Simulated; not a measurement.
A nudged elastic band was laid between two geometries of C₂H₄B (7 atoms, charge 1, multiplicity 1).

Theory: RKS PBE0-D4/def2-SVPD.

* movable images: 9
* climbing image: yes
* spring: 5.0 eV/Å²
* optimiser: quadratic models (default)
* start path: through a guess of the saddle point
* force threshold: 0.05 eV/Å
* iteration limit: 60
* end points: relaxed

First end point:

```xyz
7
Properties=species:S:1:pos:R:3
B -0.781 -0.226 -0.546
C 0.483 0.458 -0.645
C 0.404 0.007 0.624
H -1.846 -0.733 -0.674
H 1.233 1.022 -1.195
H 1.052 0.054 1.510
H -0.546 -0.580 0.925
```

Last end point:

```xyz
7
Properties=species:S:1:pos:R:3
B 0.016 -1.035 -1.580
C -0.160 0.233 -0.428
C 0.191 -0.051 0.876
H -1.240 0.342 -0.662
H 0.509 0.900 -1.012
H 1.218 0.086 1.228
H -0.533 -0.474 1.578
```

(1) Which bonds break or form, and what moves?

(2) Give the energies along the band, and the barrier.

(3) What is the geometry of the highest image?

Answers

(1) Bonds broken: B1–C3, B1–H4. Bonds formed: C2–H4.

(2) The forces met the threshold. The highest image is number 5 of 0 to 10, 85.2 kcal/mol above the first end and 19.8 kcal/mol above the last; the last end lies 65.4 kcal/mol above the first. Neighbouring images differ by up to 1.6 eV, so the band resolves the path poorly. A vibrational analysis at the climbing image gives one clearly imaginary mode, 798i cm⁻¹: a first-order saddle point. The orbitals stay closed-shell, which can raise the energy where a bond breaks towards radicals; this wasn't checked here. Limits of this set-up: the dipole of an ion depends on the origin.

| image | path coordinate (Å) | energy (kcal/mol) | B1–C3 (Å) | B1–H4 (Å) | C2–H4 (Å) |
| --- | --- | --- | --- | --- | --- |
| 0 | 0.00 | 0.0 | 1.68 | 1.19 | 2.62 |
| 1 | 0.51 | 8.4 | 1.61 | 1.18 | 2.49 |
| 2 | 1.02 | 16.4 | 1.63 | 1.19 | 2.35 |
| 3 | 1.53 | 23.1 | 1.60 | 1.20 | 1.93 |
| 4 | 2.04 | 59.2 | 1.61 | 1.24 | 1.56 |
| 5 | 2.55 | 85.2 | 1.76 | 1.41 | 1.23 |
| 6 | 2.98 | 80.0 | 1.99 | 1.74 | 1.13 |
| 7 | 3.42 | 77.4 | 2.16 | 2.00 | 1.11 |
| 8 | 3.85 | 74.0 | 2.36 | 2.01 | 1.11 |
| 9 | 4.28 | 68.3 | 2.51 | 2.01 | 1.11 |
| 10 | 4.71 | 65.4 | 2.65 | 2.08 | 1.11 |

(3) 
```xyz
7
Properties=species:S:1:pos:R:3
B -0.910 -0.931 -0.137
C 0.154 0.391 -0.602
C 0.325 0.039 0.657
H -0.909 0.074 -1.122
H 0.782 0.880 -1.353
H 1.152 0.118 1.369
H -0.595 -0.571 1.187
```

The run took 2.8 min on 2 threads of Intel(R) Xeon(R) Platinum 8488C (Sapphire Rapids), with other jobs on the host, peak memory 0.17 GiB.
